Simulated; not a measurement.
Nudged elastic band run: C₂H₅NOS

Input file:

```yaml
crystal:
  periodic: [false, false, false]
  atoms:
    - { symbol: "N", position_ang: [-0.574665, -0.061117, 1.212085] }
    - { symbol: C, position_ang: [0.218344, 0.117567, 0.05784] }
    - { symbol: S, position_ang: [1.963639, -0.333046, 0.315934] }
    - { symbol: C, position_ang: [-0.363876, 0.07589, -1.28752] }
    - { symbol: O, position_ang: [0.115083, 1.305197, -0.721553] }
    - { symbol: H, position_ang: [-0.199445, 0.472292, 1.996193] }
    - { symbol: H, position_ang: [-1.541409, 0.218991, 1.052255] }
    - { symbol: H, position_ang: [1.696062, -1.522602, 0.902608] }
    - { symbol: H, position_ang: [-1.454991, 0.004565, -1.404694] }
    - { symbol: H, position_ang: [0.224456, -0.328935, -2.120348] }
basis:
  gaussian: { orbitals: def2-SVP }
hamiltonian:
  xc: b3lyp
  dispersion: d4
neb:
  order_check: false
  images: 9
  f_tol: 0.05
  max_iterations: 60
  final_atoms:
    - { symbol: "N", position_ang: [-0.82272813, -0.00261871, 1.26145839] }
    - { symbol: C, position_ang: [0.10212282, -0.08949746, 0.20158538] }
    - { symbol: S, position_ang: [1.52313945, -1.11267842, 0.71857556] }
    - { symbol: C, position_ang: [-0.32256042, -0.00904171, -1.19797534] }
    - { symbol: O, position_ang: [0.43062688, 1.05233169, -0.5849575] }
    - { symbol: H, position_ang: [-0.4070811, 0.43448029, 2.08320364] }
    - { symbol: H, position_ang: [-1.66560995, 0.50265465, 0.99692478] }
    - { symbol: H, position_ang: [2.4049415, -0.46416986, -0.07408174] }
    - { symbol: H, position_ang: [-1.3669202, 0.23338696, -1.44287889] }
    - { symbol: H, position_ang: [0.20726715, -0.59604542, -1.95905427] }
  initial_path:
    images:
      - { positions_ang: [[-0.574665, -0.061117, 1.212085], [0.218344, 0.117567, 0.05784], [1.963639, -0.333046, 0.315934], [-0.363876, 0.07589, -1.28752], [0.115083, 1.305197, -0.721553], [-0.199445, 0.472292, 1.996193], [-1.541409, 0.218991, 1.052255], [1.696062, -1.522602, 0.902608], [-1.454991, 0.004565, -1.404694], [0.224456, -0.328935, -2.120348]] }
      - { positions_ang: [[-0.57791779, -0.09625538, 1.19966782], [0.21268457, 0.08964998, 0.03986392], [1.92569552, -0.3821254, 0.28591157], [-0.35898926, 0.08520096, -1.31053815], [0.10300041, 1.2940191, -0.71177099], [-0.17319463, 0.39217225, 1.98850706], [-1.50047189, 0.28019243, 1.06650706], [1.6993646, -1.41908093, 1.00453262], [-1.45921755, 0.00442553, -1.41546133], [0.21224401, -0.29939655, -2.14441956]] }
      - { positions_ang: [[-0.58117057, -0.13139375, 1.18725063], [0.20702514, 0.06173297, 0.02188783], [1.88775205, -0.4312048, 0.25588914], [-0.35410252, 0.09451191, -1.33355629], [0.09091781, 1.2828412, -0.70198899], [-0.14694425, 0.31205251, 1.98082112], [-1.45953478, 0.34139385, 1.08075912], [1.70266721, -1.31555986, 1.10645723], [-1.4634441, 0.00428606, -1.42622867], [0.20003202, -0.26985809, -2.16849113]] }
      - { positions_ang: [[-0.58442336, -0.16653213, 1.17483345], [0.20136571, 0.03381595, 0.00391175], [1.84980857, -0.48028419, 0.22586672], [-0.34921578, 0.10382287, -1.35657444], [0.07883522, 1.27166329, -0.69220698], [-0.12069388, 0.23193276, 1.97313518], [-1.41859768, 0.40259528, 1.09501118], [1.70596981, -1.21203879, 1.20838185], [-1.46767065, 0.00414659, -1.436996], [0.18782003, -0.24031964, -2.19256269]] }
      - { positions_ang: [[-0.58767615, -0.20167051, 1.16241626], [0.19570627, 0.00589894, -0.01406433], [1.81186509, -0.52936359, 0.19584429], [-0.34432903, 0.11313383, -1.37959258], [0.06675263, 1.26048539, -0.68242498], [-0.09444351, 0.15181302, 1.96544924], [-1.37766057, 0.46379671, 1.10926324], [1.70927241, -1.10851772, 1.31030646], [-1.4718972, 0.00400712, -1.44776334], [0.17560805, -0.21078118, -2.21663425]] }
      - { positions_ang: [[-0.59092894, -0.23680888, 1.14999908], [0.19004684, -0.02201808, -0.03204042], [1.77392161, -0.57844299, 0.16582186], [-0.33944229, 0.12244479, -1.40261073], [0.05467004, 1.24930749, -0.67264297], [-0.06819313, 0.07169327, 1.95776329], [-1.33672346, 0.52499814, 1.1235153], [1.71257502, -1.00499666, 1.41223108], [-1.47612374, 0.00386765, -1.45853067], [0.16339606, -0.18124273, -2.24070582]] }
      - { positions_ang: [[-0.63728877, -0.18997085, 1.17229094], [0.17246204, -0.03551395, 0.01468474], [1.72376518, -0.68529008, 0.2763726], [-0.33606592, 0.09614749, -1.36168365], [0.1298614, 1.20991233, -0.65510588], [-0.13597073, 0.14425067, 1.98285136], [-1.40250076, 0.52052944, 1.09819719], [1.85104831, -0.8968313, 1.11496852], [-1.45428304, 0.04977151, -1.45540031], [0.17217028, -0.26420327, -2.18437551]] }
      - { positions_ang: [[-0.68364861, -0.14313282, 1.1945828], [0.15487723, -0.04900983, 0.0614099], [1.67360875, -0.79213716, 0.38692334], [-0.33268954, 0.06985019, -1.32075657], [0.20505277, 1.17051717, -0.63756878], [-0.20374832, 0.21680808, 2.00793943], [-1.46827805, 0.51606074, 1.07287909], [1.98952161, -0.78866594, 0.81770595], [-1.43244233, 0.09567537, -1.45226996], [0.1809445, -0.3471638, -2.1280452]] }
      - { positions_ang: [[-0.73000845, -0.09629478, 1.21687466], [0.13729243, -0.06250571, 0.10813506], [1.62345231, -0.89898425, 0.49747408], [-0.32931317, 0.04355289, -1.27982949], [0.28024414, 1.13112201, -0.62003169], [-0.27152591, 0.28936548, 2.0330275], [-1.53405535, 0.51159204, 1.04756098], [2.12799491, -0.68050058, 0.52044339], [-1.41060162, 0.14157924, -1.4491396], [0.18971871, -0.43012434, -2.07171489]] }
      - { positions_ang: [[-0.77636829, -0.04945675, 1.23916653], [0.11970762, -0.07600158, 0.15486022], [1.57329588, -1.00583134, 0.60802482], [-0.3259368, 0.01725559, -1.23890242], [0.35543551, 1.09172685, -0.6024946], [-0.33930351, 0.36192289, 2.05811557], [-1.59983265, 0.50712335, 1.02224288], [2.26646821, -0.57233522, 0.22318083], [-1.38876091, 0.1874831, -1.44600925], [0.19849293, -0.51308488, -2.01538458]] }
      - { positions_ang: [[-0.82272813, -0.00261871, 1.26145839], [0.10212282, -0.08949746, 0.20158538], [1.52313945, -1.11267842, 0.71857556], [-0.32256042, -0.00904171, -1.19797534], [0.43062688, 1.05233169, -0.5849575], [-0.4070811, 0.43448029, 2.08320364], [-1.66560995, 0.50265465, 0.99692478], [2.4049415, -0.46416986, -0.07408174], [-1.3669202, 0.23338696, -1.44287889], [0.20726715, -0.59604542, -1.95905427]] }
```

Launched with:

```bash
$ dft run input.yaml --threads 2 --pin off --max-ram 3072MiB --backend cpu --events-out ev --progress --plain --runs-dir out
```

Output, in part (warnings, iteration lines, the closing report on the highest movable image, with atoms numbered from 0):

```
NEB end point (image 0): max|allowed force component| = 8.762e-3 eV/Å (the criterion of neb.relax_end_points is 1.000e-2)
NEB end point (image 10): max|allowed force component| = 1.071e-2 eV/Å (the criterion of neb.relax_end_points is 1.000e-2)
NEB iter   1: max|band force component| = 2.269e2 eV/Å  barrier→ = 55.4056 eV  barrier← = 55.4021 eV  Δτ_max = 0.2000 Å  (284 SCF iters)
NEB iter   2: max|band force component| = 1.183e2 eV/Å  barrier→ = 29.9357 eV  barrier← = 29.9322 eV  Δτ_max = 0.1989 Å  (284 SCF iters)
NEB iter   3: max|band force component| = 5.581e1 eV/Å  barrier→ = 12.6888 eV  barrier← = 12.6854 eV  Δτ_max = 0.1957 Å  (279 SCF iters)
NEB iter   4: max|band force component| = 2.838e1 eV/Å  barrier→ = 5.8500 eV  barrier← = 5.8465 eV  Δτ_max = 0.1898 Å  (274 SCF iters)
NEB iter   5: max|band force component| = 1.189e1 eV/Å  barrier→ = 2.0747 eV  barrier← = 2.0712 eV  Δτ_max = 0.1497 Å  (268 SCF iters)
NEB iter   6: max|band force component| = 4.915e0 eV/Å  barrier→ = 0.7429 eV  barrier← = 0.7394 eV  Δτ_max = 0.1987 Å  (274 SCF iters)
NEB iter   7: max|band force component| = 3.721e0 eV/Å  barrier→ = 0.5021 eV  barrier← = 0.4986 eV  Δτ_max = 0.1980 Å  (266 SCF iters)
NEB iter   8: max|band force component| = 2.738e0 eV/Å  barrier→ = 0.7067 eV  barrier← = 0.7033 eV  Δτ_max = 0.1979 Å  (258 SCF iters)
NEB iter   9: max|band force component| = 3.637e0 eV/Å  barrier→ = 1.1496 eV  barrier← = 1.1462 eV  Δτ_max = 0.1008 Å  (271 SCF iters)
NEB iter  10: max|band force component| = 8.919e-1 eV/Å  barrier→ = 0.4015 eV  barrier← = 0.3981 eV  Δτ_max = 0.1996 Å  (266 SCF iters)
NEB iter  11: max|band force component| = 3.389e-1 eV/Å  barrier→ = 0.1214 eV  barrier← = 0.1179 eV  CI = image 3  Δτ_max = 0.1258 Å  (265 SCF iters)
NEB iter  12: max|band force component| = 2.885e-1 eV/Å  barrier→ = 0.1214 eV  barrier← = 0.1179 eV  CI = image 3  Δτ_max = 0.0405 Å  (263 SCF iters)
NEB iter  13: max|band force component| = 1.150e-1 eV/Å  barrier→ = 0.1213 eV  barrier← = 0.1178 eV  CI = image 3  Δτ_max = 0.0141 Å  (234 SCF iters)
NEB iter  14: max|band force component| = 4.264e-2 eV/Å  barrier→ = 0.1213 eV  barrier← = 0.1178 eV  CI = image 3  Δτ_max = 0.0000 Å  (471 SCF iters)
Total energy: -16519.48461542 eV, -607.0798623080 hartree
Atom 0 at    -0.583059    -0.193486     1.154209 Å, force     0.001347     0.004116    -0.000488 eV/Å
Atom 1 at     0.209486    -0.004458    -0.004347 Å, force    -0.002963    -0.000989     0.002965 eV/Å
Atom 2 at     1.842379    -0.811096     0.080206 Å, force     0.001111     0.000456    -0.002463 eV/Å
Atom 3 at    -0.399581     0.152835    -1.326447 Å, force    -0.001274     0.000698     0.000486 eV/Å
Atom 4 at     0.195800     1.267835    -0.654644 Å, force     0.001169    -0.000437    -0.000746 eV/Å
Atom 5 at    -0.172153     0.295367     1.951087 Å, force     0.000064    -0.001898     0.000253 eV/Å
Atom 6 at    -1.517629     0.189441     1.015286 Å, force     0.000434    -0.001280    -0.000730 eV/Å
Atom 7 at     1.876164    -0.911264     1.427001 Å, force    -0.000257    -0.000229     0.001574 eV/Å
Atom 8 at    -1.495644     0.171257    -1.418852 Å, force    -0.000185    -0.000411    -0.001154 eV/Å
Atom 9 at     0.127436    -0.207628    -2.220700 Å, force     0.000553    -0.000025     0.000302 eV/Å
Dipole moment:    -0.329363    -0.050346     0.216874 e Å
```

The forces met the threshold. A vibrational analysis at the climbing image gives one clearly imaginary mode, 231i cm⁻¹: a first-order saddle point.

Final band (atoms are numbered from 1 in the order of the input):

| image | path coordinate (Å) | energy (kJ/mol) | dihedral C4–C2–S3–H8 (°) |
| --- | --- | --- | --- |
| 0 | 0.00 | 0.0 | -107 |
| 1 | 0.38 | 2.5 | -127 |
| 2 | 0.76 | 8.7 | -149 |
| 3 | 1.14 | 11.7 | -171 |
| 4 | 1.50 | 10.1 | 170 |
| 5 | 1.86 | 7.6 | 152 |
| 6 | 2.22 | 6.1 | 133 |
| 7 | 2.58 | 5.3 | 114 |
| 8 | 2.94 | 3.8 | 95 |
| 9 | 3.30 | 1.6 | 76 |
| 10 | 3.66 | 0.3 | 59 |

The run took 5.1 min on 2 threads of Arm Neoverse V1 (shared host), peak memory 0.21 GiB.
